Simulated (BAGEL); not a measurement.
## triplet C5H8: a scaling law for UHF

The species is C5H8 (13 atoms), meant as a triplet with charge 0. SMILES of the parent species: `C=C/C=C\C`. The shape is that of a PBE0-D4/def2-TZVP optimisation. This is one conformer, not always the lowest. That shape belongs to the parent species and isn't relaxed for this state.

UHF (density fitting with tzvpp-jkfit), energy, BAGEL 1.2.2, on 1 thread of Intel Xeon at 2.30GHz, shared host. N is the number of basis functions, t the processor time.

```
        basis    N  t (s)   ln N   ln t
      cc-pVDZ  110    3.9  4.700  1.361
  aug-cc-pVDZ  187    9.4  5.231  2.241
      cc-pVTZ  262     14  5.568  2.639
d-aug-cc-pVDZ  264      ?  5.576      ?
```

Q: Fit t = C·Nᵖ to the known rows and estimate the time in d-aug-cc-pVDZ.

A: 
1. Means of the 3 rows: ln N = 5.16633, ln t = 2.0803.
2. Σ(Δln N)² = 0.38298, Σ(Δln N·Δln t) = 0.57024, so the slope is 0.57024/0.38298 = 1.489.
3. Intercept: 2.0803 − (1.489) × 5.16633 = -5.6124. The largest residual of the fit is 0.064.
4. ln t = -5.6124 + 1.489 × 5.576, so t ≈ 15 s.

The run took 14 s, so the estimate is too long by a factor of about 1.1. The fitted power is 1.5, with the electron count fixed. The times don't lie on a line: the count of functions alone doesn't set the cost here, and shared hosts add noise. SCF iterations also vary, from 24 to 31.
